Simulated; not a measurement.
Someone proposes this structure and relaxes it. [SiCl4]+ (intended: bonds Cl1–Si2, Si2–Cl3, Si2–Cl4, Si2–Cl5), positions of Cl1 and Si2 exchanged.

```xyz
5

Cl     0.0000     0.0000     0.0000
Si    -1.1810    -1.2045    -1.1020
Cl    -0.7870     1.8543     0.0446
Cl     0.1288    -0.7203     1.8774
Cl     1.8392     0.0705    -0.8200
```
Charge +1, spin multiplicity 2.

The numbers are results of PBE0/def2-TZVP, unrestricted, not measurements.

After 54 energy evaluations the energy has fallen by 10.70 eV and it ends as a complex of Cl3Si + Cl (closest contact Cl1···Cl4 3.5 Å, total charge +1). Against the start: No longer counted as bonds: Cl1–Cl3 (2.01 → 3.38 Å), Cl1–Cl4 (2.01 → 3.46 Å), Cl1–Cl5 (2.01 → 3.38 Å). Newly counted as bonds: Si2–Cl3 (3.29 → 1.95 Å), Si2–Cl5 (3.29 → 1.95 Å). The end point (C2v): very flat minimum (lowest mode 14 cm⁻¹; its symmetry is not resolved).

Final geometry:
```xyz
5

Cl     0.0382    -0.4443     0.7444
Si    -0.0423     0.5488    -0.9292
Cl    -1.6123     1.6212    -1.3573
Cl     0.1699    -2.2013     3.7268
Cl     1.4465     0.4757    -2.1847
```

Another start of this set ends 1.24 eV lower at this level (the intended structure, bonds Cl1–Si2, Si2–Cl3, Si2–Cl4, Si2–Cl5; C2v). At the end point <S²> = 0.75. Which piece holds the charge and spin is not read from the run. Distances between the pieces and their soft modes are only loosely converged. Bonds are judged by distance (1.2 times the sum of covalent radii, 1.32 for bridging hydrogen, 1.5 where pieces are held stiffly; atoms across a flat four-ring of two O, N, S or halogen bridges, and doubly bridged s-block atoms, are not joined).
